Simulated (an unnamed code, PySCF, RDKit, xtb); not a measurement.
# Which structure has the formula CH2F2OS?, part 2 of 2

Task: start from the formula CH2F2OS, draw up candidate structures, narrow them down in stages, and characterise the one that lies lowest at 298.15 K.

xtb, the unnamed code and PySCF; isolated molecules. Earlier steps stand in the parts before.

### 11 c350a at CCSD(T)/def2-SVP

input.yaml

```yaml
crystal:
  periodic: [false, false, false]
  atoms:
    - {symbol: C, position_ang: [-0.837669, 1.075668, -2.818356]}
    - {symbol: F, position_ang: [-1.423224, 1.792545, -3.814201]}
    - {symbol: F, position_ang: [0.342988, 0.621282, -3.269197]}
    - {symbol: O, position_ang: [-0.540949, 1.901510, -1.744078]}
    - {symbol: S, position_ang: [-1.903300, 2.397513, -0.854330]}
    - {symbol: H, position_ang: [-1.496741, 0.243294, -2.553001]}
    - {symbol: H, position_ang: [-2.303310, 3.400284, -1.674099]}
basis:
  gaussian:
    orbitals: def2-SVP
total_charge: 0
correlation:
  method: ccsd_t
  frozen_orbitals: {C: 1, F: 1, S: 5, H: 0, O: 1}
```

The run is started by

```
$ dft run input.yaml --threads 1 --pin off --max-ram 2610MiB --events-out events.jsonl --progress --plain --runs-dir runs
```

What it wrote, cut to the lines that bear on the results:

```text
Warning: RAYON_NUM_THREADS=1 ignored (pool sized by the plan → 1); use --threads N
Functional definition: HF
  name "HF"
[...]
798 factors; integrals over basis functions are off by at most 1.2e-3 eV
[...]
mean field -19317.11959552 eV, -709.8910515213 hartree, gradient 1.6e-6 eV, S^2 0.000000; 0 other end points of the search recorded, 0 dependent functions left out
9 core orbitals not correlated: weight in the atoms' cores, before any rotation towards them, 1.000 or more for the frozen orbitals, at most 0.000 for the correlated occupied ones
reference -19317.11959552 eV, -709.8910515213 hartree; 16, 16 occupied and 59, 59 virtual orbitals, 798 factors
second order -22.11105475 eV of doubles, -0.00000000 eV of singles
cycle   1  -22.31241600 eV  change   -2.0e-1 eV  update   1.0e-1
[...]
cycle  10  -22.96322385 eV  change   -3.5e-5 eV  update   2.4e-5
perturbative correction -0.52697694 eV, -0.0193660454 hartree
Total energy: -19340.60979631 eV, -710.7543004780 hartree
```

Run time: 8.4 s. Hardware: 1 thread of AMD EPYC (Zen 3), shared host.

### 12 The ranking

Energies in kcal/mol from c164a; G adds the thermal terms to the CCSD(T)/def2-SVP + MP2/def2-TZVPP - MP2/def2-SVP energy. The columns left of the relaxed level are at the tight-binding geometries.

```csv
label,SMILES,spin,GFN2-xTB,HF/STO-3G,r2SCAN-D4/def2-SVP,B3LYP/6-31G*,HF/def2-SVP,MP2/def2-SVP,CCSD(T)/def2-SVP + MP2/def2-TZVPP - MP2/def2-SVP,G,share at equilibrium,T1
c164a,OC(F)(F)S,singlet,0.0,0.0,0.0,0.0,0.0,0.0,0.0,0.0,100.0 %,0.011
c350a,FC(F)OS,singlet,10.7,15.9,23.3,16.8,20.6,23.9,18.7,19.2,< 0.1 %,0.012
c933b,OSC(F)F,singlet,18.9,21.6,30.5,24.6,32.9,32.5,22.6,23.4,< 0.1 %,0.012
```

Lowest found: c164a, `OC(F)(F)S`, a singlet of point group C1. Bond lengths: C1–F2 1.366 Å, C1–F3 1.362 Å, C1–O4 1.360 Å, C1–S5 1.823 Å, O4–H6 0.976 Å, S5–H7 1.349 Å. Angles: F2–C1–F3 105.6°, F2–C1–O4 109.5°, F2–C1–S5 112.1°, F3–C1–O4 111.7°, F3–C1–S5 106.7°, O4–C1–S5 111.0°, C1–O4–H6 107.6°, C1–S5–H7 94.4°.

```xyz
7

C    -0.8426    1.6263   -2.2696
F    -0.6039    0.3277   -2.6197
F     0.3460    2.1064   -1.8096
O    -1.2765    2.3179   -3.3576
S    -2.0302    1.7594   -0.8932
H    -0.6802    2.1054   -4.0999
H    -3.0811    1.3339   -1.6232
```

### 13 Density, orbitals and dipole (PBE0/def2-TZVPD)

input.yaml

```yaml
basis:
  gaussian:
    orbitals: def2-TZVPD
crystal:
  periodic: [false, false, false]
  atoms:
    - {symbol: C, position_ang: [-0.842616, 1.626255, -2.269586]}
    - {symbol: F, position_ang: [-0.603901, 0.327693, -2.619729]}
    - {symbol: F, position_ang: [0.345979, 2.106352, -1.809599]}
    - {symbol: O, position_ang: [-1.276492, 2.317938, -3.357571]}
    - {symbol: S, position_ang: [-2.030154, 1.759423, -0.893236]}
    - {symbol: H, position_ang: [-0.680248, 2.105420, -4.099940]}
    - {symbol: H, position_ang: [-3.081145, 1.333929, -1.623231]}
hamiltonian:
  xc: {name: PBE0}
output:
  forces: true
  orbitals: {seedname: orbitals}
```

The run is started by

```
$ dft run input.yaml --threads 1 --pin off --max-ram 2610MiB --events-out events.jsonl --progress --plain --runs-dir runs
```

What it wrote, cut to the lines that bear on the results:

```text
Warning: RAYON_NUM_THREADS=1 ignored (pool sized by the plan → 1); use --threads N
Functional definition: PBE0
  name "PBE0"
[...]
1169 factors; their error is unknown
[...]
mean field -19377.68333296 eV, -712.1167278208 hartree, gradient 1.5e-5 eV, S^2 0.000000; 0 other end points of the search recorded, 0 dependent functions left out
[...]
reference -19377.68337970 eV, -712.1167295385 hartree; 25, 25 occupied and 196, 196 virtual orbitals, 1169 factors
Total energy: -19377.68337970 eV, -712.1167295385 hartree
Atom 0 at    -0.842616     1.626255    -2.269586 Å, force    -0.187641     0.058136    -0.077691 eV/Å
Atom 1 at    -0.603901     0.327693    -2.619729 Å, force    -0.011013     0.416624     0.132734 eV/Å
Atom 2 at     0.345979     2.106352    -1.809599 Å, force    -0.381016    -0.191552    -0.179778 eV/Å
Atom 3 at    -1.276492     2.317938    -3.357571 Å, force     0.490260    -0.368269     0.112318 eV/Å
Atom 4 at    -2.030154     1.759423    -0.893236 Å, force     0.163135    -0.074004    -0.293770 eV/Å
Atom 5 at    -0.680248     2.105420    -4.099940 Å, force    -0.248459     0.107751     0.272695 eV/Å
Atom 6 at    -3.081145     1.333929    -1.623231 Å, force     0.174735     0.051313     0.033493 eV/Å
Dipole moment:    -0.141971    -0.023716    -0.310278 e Å
```

Wall time 12 s (1 thread of AMD EPYC (Zen 3), shared host); peak memory 0.54 GiB.

### 14 Frequencies after a tight-binding relaxation (GFN2-xTB)

start.xyz

```xyz
7
c164a
C     -0.842616     1.626255    -2.269586
F     -0.603901     0.327693    -2.619729
F      0.345979     2.106352    -1.809599
O     -1.276492     2.317938    -3.357571
S     -2.030154     1.759423    -0.893236
H     -0.680248     2.105420    -4.099940
H     -3.081145     1.333929    -1.623231
```

The run is started by

```
$ xtb start.xyz --gfn 2 --ohess tight
```

What it wrote, cut to the lines that bear on the results:

```text
* xtb version 6.7.1
[...]
          :  # basis functions                  28          :
[...]
          :  # electrons                        32          :
[...]
          :  Hamiltonian                  GFN2-xTB          :
[...]
          :  net charge                          0          :
          :  unpaired electrons                  0          :
[...]
   *** convergence criteria satisfied after 10 iterations ***
[...]
   *** GEOMETRY OPTIMIZATION CONVERGED AFTER 23 ITERATIONS ***
[...]
   *** convergence criteria satisfied after 3 iterations ***
[...]
         ::                     SUMMARY                     ::
         :::::::::::::::::::::::::::::::::::::::::::::::::::::
         :: total energy             -19.937456939726 Eh    ::
         :: gradient norm              0.000434004536 Eh/a0 ::
         :: HOMO-LUMO gap              4.539677945867 eV    ::
         ::.................................................::
         :: SCC energy               -20.001006718356 Eh    ::
         :: -> isotropic ES            0.055818556340 Eh    ::
         :: -> anisotropic ES          0.000650476077 Eh    ::
         :: -> anisotropic XC         -0.010534381112 Eh    ::
         :: -> dispersion             -0.003368416293 Eh    ::
         :: repulsion energy           0.063549778630 Eh    ::
         :: add. restraining           0.000000000000 Eh    ::
         :: total charge              -0.000000000000 e     ::
         :::::::::::::::::::::::::::::::::::::::::::::::::::::
[...]
        16        2.0000           -0.4170438             -11.3483 (HOMO)
        17                         -0.2502137              -6.8087 (LUMO)
[...]
     #   Z          covCN         q      C6AA      α(0)
     1   6 C        3.390     0.489    16.452     6.293
     2   9 F        0.805    -0.228    11.522     4.010
     3   9 F        0.807    -0.224    11.486     4.004
     4   8 O        1.685    -0.401    20.851     6.165
     5  16 S        1.955    -0.185   148.880    20.536
     6   1 H        0.804     0.348     0.594     1.211
     7   1 H        0.923     0.201     1.095     1.636
[...]
          | TOTAL ENERGY              -19.937456939726 Eh   |
          | TOTAL ENTHALPY            -19.898310898928 Eh   |
          | TOTAL FREE ENERGY         -19.934895899057 Eh   |
          | GRADIENT NORM               0.000434011221 Eh/α |
[...]
```

### 15 Electronic excitations (TD-CAM-B3LYP/def2-SVPD)

An in-house driver calls PySCF's response routines at TD-CAM-B3LYP/def2-SVPD; it has no typed input.

What it wrote:

```text
coarse grid: 7208 points
cycle   1  E = -711.7367735706  dE =  7.491e-01  |g| = 9.617e-01  |ddm| = 2.881e+00
cycle   2  E = -711.6572600225  dE =  7.951e-02  |g| = 1.243e+00  |ddm| = 1.795e+00
cycle   3  E = -711.9177862407  dE = -2.605e-01  |g| = 4.586e-02  |ddm| = 1.006e+00
cycle   4  E = -711.9182342443  dE = -4.480e-04  |g| = 2.095e-02  |ddm| = 8.990e-02
cycle   5  E = -711.9183200262  dE = -8.578e-05  |g| = 9.175e-03  |ddm| = 2.753e-02
cycle   6  E = -711.9183347164  dE = -1.469e-05  |g| = 2.169e-03  |ddm| = 9.495e-03
cycle   7  E = -711.9183359351  dE = -1.219e-06  |g| = 4.829e-04  |ddm| = 4.006e-03
final grid: 68120 points
cycle   8  E = -712.0017469801  dE = -1.740e-05  |g| = 3.656e-03  |ddm| = 2.720e-02
cycle   9  E = -712.0017460586  dE =  9.216e-07  |g| = 4.516e-03  |ddm| = 5.393e-03
cycle  10  E = -712.0017491131  dE = -3.054e-06  |g| = 1.965e-04  |ddm| = 2.858e-03
cycle  11  E = -712.0017491184  dE = -5.386e-09  |g| = 1.601e-04  |ddm| = 3.211e-04
cycle  12  E = -712.0017491233  dE = -4.834e-09  |g| = 2.228e-05  |ddm| = 1.453e-04
cycle  13  E = -712.0017491234  dE = -9.948e-11  |g| = 9.474e-06  |ddm| = 3.090e-05
converged SCF energy = -712.0017491234

Static polarisability (au): isotropic 41.577, principal 37.533 38.968 48.229

Singlet excitations
state   eV       nm        f      main configurations
  1   5.7144    217.0   0.00088   H->L+1 0.92
  2   6.8062    182.2   0.03239   H->L 0.65, H->L+2 0.28
  3   7.9622    155.7   0.00914   H->L+2 0.64, H->L 0.29
  4   8.4345    147.0   0.02259   H->L+3 0.83, H->L+6 0.10
  5   8.7234    142.1   0.00478   H-1->L+1 0.43, H->L+4 0.16, H->L+5 0.14
  6   8.8634    139.9   0.05703   H-1->L 0.36, H->L+4 0.19, H-2->L 0.14
  7   8.9329    138.8   0.02876   H->L+4 0.53, H-1->L 0.18, H-1->L+1 0.10
  8   9.0332    137.3   0.04705   H->L+6 0.62, H->L+3 0.10

Triplet excitations (Tamm-Dancoff, eV): 5.1450 6.2533 7.3257
```

The roots found:

```csv
excited state,energy (eV),strength
1,5.714,0.0009
2,6.806,0.0324
3,7.962,0.0091
4,8.434,0.0226
5,8.723,0.0048
6,8.863,0.0570
7,8.933,0.0288
8,9.033,0.0471
```

### 16 NMR shieldings (GIAO PBE0/pcSseg-1)

An in-house driver calls PySCF's response routines at GIAO PBE0/pcSseg-1; it has no typed input.

What it wrote:

```text
coarse grid: 7208 points
cycle   1  E = -711.7087443382  dE =  7.549e-01  |g| = 9.364e-01  |ddm| = 2.294e+00
cycle   2  E = -711.5388172952  dE =  1.699e-01  |g| = 1.413e+00  |ddm| = 1.130e+00
cycle   3  E = -711.8631309627  dE = -3.243e-01  |g| = 6.071e-02  |ddm| = 6.908e-01
cycle   4  E = -711.8637783758  dE = -6.474e-04  |g| = 3.191e-02  |ddm| = 8.524e-02
cycle   5  E = -711.8640019653  dE = -2.236e-04  |g| = 8.192e-03  |ddm| = 3.164e-02
cycle   6  E = -711.8640129221  dE = -1.096e-05  |g| = 2.758e-03  |ddm| = 6.630e-03
cycle   7  E = -711.8640141455  dE = -1.223e-06  |g| = 5.007e-04  |ddm| = 2.011e-03
final grid: 68120 points
cycle   8  E = -711.9187616917  dE = -2.785e-05  |g| = 7.898e-03  |ddm| = 1.649e-02
cycle   9  E = -711.9187521722  dE =  9.519e-06  |g| = 1.079e-02  |ddm| = 1.073e-02
cycle  10  E = -711.9187728363  dE = -2.066e-05  |g| = 5.850e-04  |ddm| = 6.113e-03
cycle  11  E = -711.9187729038  dE = -6.747e-08  |g| = 1.505e-04  |ddm| = 7.224e-04
cycle  12  E = -711.9187729086  dE = -4.744e-09  |g| = 3.843e-05  |ddm| = 1.781e-04
cycle  13  E = -711.9187729088  dE = -2.869e-10  |g| = 1.400e-05  |ddm| = 4.212e-05
converged SCF energy = -711.9187729088

GIAO shielding tensors (ppm)
atom      isotropic    diamagn.    paramagn.     s11        s22        s33       span
  0 C       45.465     239.291    -193.826     32.184     44.347     59.864     27.680
  1 F      203.223     479.339    -276.116    128.956    159.312    321.401    192.445
  2 F      223.326     477.742    -254.416    134.120    209.398    326.459    192.339
  3 O      186.349     381.196    -194.846    133.320    165.893    259.836    126.516
  4 S      461.147    1054.653    -593.506    184.009    408.000    791.431    607.422
  5 H       27.996      26.959       1.037     21.516     23.524     38.948     17.431
  6 H       27.858      27.516       0.342     21.944     25.938     35.692     13.748
```

Isotropic shieldings, averaged over atoms that the bond graph makes equivalent (absolute, not shifts):

```csv
atoms,shielding (ppm)
C1,45.5
"F2, F3",213.3
O4,186.3
S5,461.1
H6,28.00
H7,27.86
```

### 17 The cation at the same geometry (PBE0/def2-TZVPD)

input.yaml

```yaml
crystal:
  periodic: [false, false, false]
  atoms:
    - symbol: C
      position_ang: [-0.842616, 1.626255, -2.269586]
    - symbol: F
      position_ang: [-0.603901, 0.327693, -2.619729]
    - symbol: F
      position_ang: [0.345979, 2.106352, -1.809599]
    - symbol: O
      position_ang: [-1.276492, 2.317938, -3.357571]
    - symbol: S
      position_ang: [-2.030154, 1.759423, -0.893236]
    - symbol: H
      position_ang: [-0.680248, 2.105420, -4.099940]
    - symbol: H
      position_ang: [-3.081145, 1.333929, -1.623231]
basis:
  gaussian:
    orbitals: def2-TZVPD
total_charge: 1
magnetization:
  spin_polarized: true
  initial_magnetization: 1
hamiltonian:
  xc: pbe0
```

The run is started by

```
$ dft run input.yaml --threads 1 --pin off --max-ram 2610MiB --events-out events.jsonl --progress --plain --runs-dir runs
```

What it wrote:

```text
Warning: RAYON_NUM_THREADS=1 ignored (pool sized by the plan → 1); use --threads N
[... 2 set-up lines as earlier in the session ...]
  parameter a = 0.25
  parameter kappa = 0.804
  parameter beta = 0.06672455060314922
  exchange = (1 - a)*pbe_x(kappa = kappa, mu = beta*pi^2/3) + a*exact_x
  correlation = pbe_c(beta = beta)
1169 factors; their error is unknown
mean field evaluation 1: about -19356.3247 eV, gradient 5.9e1 eV
mean field evaluation 2: about -19291.1405 eV, gradient 1.2e2 eV
mean field evaluation 4: about -19366.8320 eV, gradient 1.0e1 eV
mean field evaluation 8: about -19367.2404 eV, gradient 2.4e-1 eV
mean field evaluation 16: about -19367.2855 eV, gradient 4.0e-3 eV
mean field -19367.28553176 eV, -711.7346156745 hartree, gradient 5.2e-5 eV, S^2 0.756452; 0 other end points of the search recorded, 0 dependent functions left out
reference -19367.28556760 eV, -711.7346169916 hartree; 25, 24 occupied and 196, 197 virtual orbitals, 1169 factors
Total energy: -19367.28556760 eV, -711.7346169916 hartree
```

Wall time 16 s (1 thread of AMD EPYC (Zen 3), shared host); peak memory 0.63 GiB.

Difference from the parent: 10.40 eV.

### 18 The anion at the same geometry (PBE0/def2-TZVPD)

input.yaml

```yaml
crystal:
  periodic: [false, false, false]
  atoms:
    - {symbol: C, position_ang: [-0.842616, 1.626255, -2.269586]}
    - {symbol: F, position_ang: [-0.603901, 0.327693, -2.619729]}
    - {symbol: F, position_ang: [0.345979, 2.106352, -1.809599]}
    - {symbol: O, position_ang: [-1.276492, 2.317938, -3.357571]}
    - {symbol: S, position_ang: [-2.030154, 1.759423, -0.893236]}
    - {symbol: H, position_ang: [-0.680248, 2.105420, -4.099940]}
    - {symbol: H, position_ang: [-3.081145, 1.333929, -1.623231]}
basis:
  gaussian:
    orbitals: def2-TZVPD
magnetization:
  spin_polarized: true
  initial_magnetization: 1
scf:
  lower_state_search: off
hamiltonian:
  xc: pbe0
total_charge: -1
```

The run is started by

```
$ dft run input.yaml --threads 1 --pin off --max-ram 2610MiB --events-out events.jsonl --progress --plain --runs-dir runs
```

What it wrote, cut to the lines that bear on the results:

```text
Warning: RAYON_NUM_THREADS=1 ignored (pool sized by the plan → 1); use --threads N
[... 2 set-up lines as earlier in the session ...]
[...]
1169 factors; their error is unknown
[...]
mean field -19376.95649259 eV, -712.0900169297 hartree, gradient 2.6e-6 eV, S^2 0.750312; 0 other end points of the search recorded, 0 dependent functions left out
reference -19376.95652811 eV, -712.0900182351 hartree; 26, 25 occupied and 195, 196 virtual orbitals, 1169 factors
Total energy: -19376.95652811 eV, -712.0900182351 hartree
Checks for a lower state left out: stability, starts, cluster_reference, orbital_swaps, neighbouring_geometries, increment
```

It took 14 s on 1 thread of AMD EPYC (Zen 3), shared host; peak memory 0.58 GiB.

Parent less the species with the added electron: -0.73 eV. The extra electron isn't bound at this geometry, so the number measures the basis, not the molecule.

### 19 The triplet at the same geometry (PBE0/def2-TZVPD)

input.yaml, as its differences from that of step 18:

```diff
@@ -13,9 +13,7 @@
     orbitals: def2-TZVPD
+total_charge: 0
 magnetization:
   spin_polarized: true
-  initial_magnetization: 1
-scf:
-  lower_state_search: off
+  initial_magnetization: 2
 hamiltonian:
   xc: pbe0
-total_charge: -1
```

The run is started by

```
$ dft run input.yaml --threads 1 --pin off --max-ram 2610MiB --events-out events.jsonl --progress --plain --runs-dir runs
```

What it wrote, cut to the lines that bear on the results:

```text
Warning: RAYON_NUM_THREADS=1 ignored (pool sized by the plan → 1); use --threads N
[... 7 set-up lines as earlier in the session ...]
1169 factors; their error is unknown
mean field evaluation 1: about -19368.7113 eV, gradient 3.6e1 eV
mean field evaluation 2: about -19351.8858 eV, gradient 6.8e1 eV
mean field evaluation 4: about -19372.4196 eV, gradient 5.6e0 eV
mean field evaluation 8: about -19372.5640 eV, gradient 2.0e-1 eV
mean field evaluation 16: about -19372.6107 eV, gradient 1.3e-3 eV
mean field -19372.61067791 eV, -711.9303111862 hartree, gradient 3.5e-5 eV, S^2 2.006583; 2 other end points of the search recorded, 0 dependent functions left out
reference -19372.61073058 eV, -711.9303131215 hartree; 26, 24 occupied and 195, 197 virtual orbitals, 1169 factors
Total energy: -19372.61073058 eV, -711.9303131215 hartree
```

Run time: 22 s. Hardware: 1 thread of AMD EPYC (Zen 3), shared host; peak memory 0.64 GiB.

It lies 5.07 eV above the singlet.

### 20 Stability of the closed-shell solution (PBE0/def2-SVP)

run.py

```python
from pyscf import gto, dft

system = gto.Mole()
system.atom = [
    ('C', (-0.842616, 1.626255, -2.269586)),
    ('F', (-0.603901, 0.327693, -2.619729)),
    ('F', (0.345979, 2.106352, -1.809599)),
    ('O', (-1.276492, 2.317938, -3.357571)),
    ('S', (-2.030154, 1.759423, -0.893236)),
    ('H', (-0.680248, 2.105420, -4.099940)),
    ('H', (-3.081145, 1.333929, -1.623231)),
]
system.basis = 'def2-svp'
system.verbose = 3
system.max_memory = 1860
system.charge = 0
system.spin = 0
system.build()

calc0 = dft.RKS(system, xc='pbe0')
calc0 = calc0.density_fit(auxbasis='def2-universal-jkfit')
calc0.grids.level = 3
calc0.max_cycle = 100
calc0.kernel()
if not calc0.converged:
    calc0 = calc0.newton().run(calc0.mo_coeff, calc0.mo_occ)

energy = calc0.e_tot
print('E(%s) = %.9f' % ('PBE0', energy))
mo_i, mo_e, stable_i, stable_e = calc0.stability(internal=True, external=True, return_status=True)
print('stable: internal', stable_i, 'external', stable_e)
```

The run is started by

```
$ OMP_NUM_THREADS=1 python run.py
```

What it wrote:

```text
converged SCF energy = -711.596602467035
E(PBE0) = -711.596602467
<class 'pyscf.df.df_jk.DFRKS'> wavefunction is stable in the internal stability analysis
<class 'pyscf.df.df_jk.DFRKS'> wavefunction is stable in the real -> complex stability analysis
<class 'pyscf.df.df_jk.DFRKS'> wavefunction is stable in the RHF/RKS -> UHF/UKS stability analysis
stable: internal True external True
```

### 21 What came out

What follows sums up all 2 parts.

```
                                               quantity                                                                     value
                                 lowest structure found                                                    OC(F)(F)S, singlet, C1
                                          next finalist                               FC(F)OS, singlet, 19.2 kcal/mol higher in G
              share at equilibrium, among the finalists                                                                   100.0 %
                                                 funnel  36 starts, 31 minima at GFN2-xTB, 15 screening runs, 3 relaxed, 3 ranked
harmonic wavenumbers, lowest and highest (B3LYP/6-31G*)                                                         203 and 3676 cm⁻¹
                    rotational constants, same geometry                                               0.1841, 0.1074, 0.1052 cm⁻¹
                        dipole moment (PBE0/def2-TZVPD)                                                                    1.64 D
                          HOMO energy (PBE0/def2-TZVPD)                                                                  -7.90 eV
                          LUMO energy (PBE0/def2-TZVPD)                                                                  -0.31 eV
                        HOMO–LUMO gap (PBE0/def2-TZVPD)                                                                   7.59 eV
             lowest excitation (TD-CAM-B3LYP/def2-SVPD)                                                       5.71 eV (f = 0.001)
           strongest of the states computed, same level                                                       8.86 eV (f = 0.057)
    lowest triplet excitation, same level, Tamm-Dancoff                                                                   5.14 eV
                             vertical ionisation energy                                                                  10.40 eV
                             vertical electron affinity                        -0.73 eV (unbound: the value depends on the basis)
                          vertical triplet less singlet                                                                  +5.07 eV
```

**Reading.** `OC(F)(F)S` comes out lowest. Among the finalists first place is clear (19.2 kcal/mol); structures outside the list aren't covered. GFN2-xTB, HF/STO-3G, r2SCAN-D4/def2-SVP, B3LYP/6-31G*, HF/def2-SVP and MP2/def2-SVP already put its bonding pattern lowest among the structures in one piece. One minimum inside the window was never screened. Lowest found is not proven lowest: the search is finite, and each finalist counts with one conformer. Patterns outside the rules of the enumeration were met only by chance.
